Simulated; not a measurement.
System: CH3N (charge 0, singlet). 
Coordinates optimised at B3LYP-D3(BJ)/def2-TZVP:
SMILES: C=N
```xyz
5

C     -0.5561     0.1803     0.0310
N      0.6007    -0.3213    -0.0448
H     -1.4210    -0.4825    -0.0049
H     -0.7700     1.2493     0.1322
H      1.3223     0.4006     0.0002
```

Basis-set convergence of Hartree-Fock and CCSD(T) correlation energies (hartree) with the program. Correlated levels leave the core frozen unless marked. No spin-orbit coupling. No relativistic terms.

```json
[
 {"basis": "def2-SVPD", "functions": "64", "E(HF)": "-93.96647", "E(corr, CCSD(T))": "-0.34959"},
 {"basis": "def2-TZVPPD", "functions": "125", "E(HF)": "-94.07219", "E(corr, CCSD(T))": "-0.40539"},
 {"basis": "def2-QZVPPD", "functions": "225", "E(HF)": "-94.07632", "E(corr, CCSD(T))": "-0.42595"}
]
```

Extrapolating the two largest sets (X = 3 and 4) as X^-3: E(corr) = (64·(-0.42595) - 27·(-0.40539))/37 = -0.4410 Eh, an estimate of the basis-set limit. The largest set recovers 96.6 % of it, the smallest 79.3 %.
